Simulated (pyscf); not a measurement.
**Four-centre exchange: H₃C–N(CH₃)–Al(CH₃)–CH₃ (SMILES C[N](C)[Al]([CH3])[CH3]) + NH₃ (SMILES N) → H₃C–N(CH₃)–Al(CH₃)–NH₂ (SMILES C[N](C)[Al]([CH3])[NH2]) + CH₄ (SMILES C)**

Gas phase, singlet surface, charge 0. Bonds broken: Al4–C5, N19–H20. Bonds formed: Al4–N19, C5–H20. Single points on ωB97X-D3(BJ)/def2-SVP structures (PySCF, gas phase).

Transition state (Å):

```xyz
22

C     -1.8618     1.8973     0.9857
N     -1.5887     0.4807     0.9444
C     -2.7616    -0.3244     1.1972
Al     0.0199    -0.2170     0.5346
C      0.6706     0.6327    -1.3853
C      0.3108    -2.1518     0.5174
H     -0.9515     2.4842     0.7732
H     -2.6228     2.2037     0.2369
H     -2.2397     2.2260     1.9769
H     -2.5155    -1.3983     1.1559
H     -3.5682    -0.1415     0.4558
H     -3.1982    -0.1256     2.1986
H      0.1591     1.5633    -1.6798
H      1.6269     0.5710    -1.9314
H      0.0673    -0.2033    -1.7910
H     -0.4002    -2.6727    -0.1474
H      0.1972    -2.5961     1.5216
H      1.3250    -2.4061     0.1629
N      1.5136     0.8259     1.1777
H      1.3164     0.8916    -0.1373
H      2.3713     0.3819     1.5022
H      1.3698     1.6908     1.6970
```

One imaginary mode, 1500i cm⁻¹; descent along it reached the two sides named, in the forms told below.

| bond | change | reactant side (Å) | saddle | product side |
|---|---|---|---|---|
| Al4–C5 | breaks | 1.980 | 2.198 | 3.2 |
| N19–H20 | breaks | 1.021 | 1.331 | 2.9 |
| Al4–N19 | forms | 2.111 | 1.932 | 1.785 |
| C5–H20 | forms | 3.0 | 1.429 | 1.101 |

Electronic energies relative to the separated reactants (kcal/mol):

| level | barrier | reaction energy | reverse barrier |
|---|---|---|---|
| ωB97X-D3(BJ)/def2-TZVP | 9.2 | -21.9 | 31.1 |
| PBE/def2-TZVP | 8.3 | -20.7 | 28.9 |
| r²SCAN/def2-TZVP | 6.8 | -22.5 | 29.3 |
| B3LYP-D3(BJ)/def2-TZVP | 9.9 | -22.7 | 32.6 |
| PBE0-D3(BJ)/def2-TZVP | 7.2 | -21.0 | 28.2 |
| M06-2X/def2-TZVP | 9.0 | -23.3 | 32.3 |
| ωB97M-D3(BJ)/def2-TZVP | 10.4 | -21.9 | 32.3 |
| HF/def2-TZVP | 25.6 | -25.0 | 50.6 |

With ωB97M-D3(BJ)/def2-TZVP energies and thermal terms (ideal gas, 1 atm, RRHO with modes under 100 cm⁻¹ raised to 100, one conformer), in kcal/mol:

```tsv
T (K)	ΔH‡	ΔH
298	8.4	-21.9
600	8.8	-22.0
900	9.7	-22.0
1200	10.5	-22.0
```

On the reactant side the descent ends in an adduct with a Al–N contact (not fully relaxed), 23.0 kcal/mol under the separated species and 32.2 kcal/mol under the saddle at ωB97X-D3(BJ)/def2-TZVP. What is counted as formed (Al–N) is already present as a longer contact in the reactant adduct; forming that adduct is a step of its own. At the saddle there is also a short Al–H contact that neither side keeps. H₃C–N(CH₃)–Al(CH₃)–CH₃ lies 12.1 kcal/mol over its isomer H₃C–CH₂–CH₂–Al(CH₃)–NH₂ (electronic energy, ωB97M-D3(BJ)/def2-TZVP). This is the saddle that the search found; another between the same sides may lie lower.
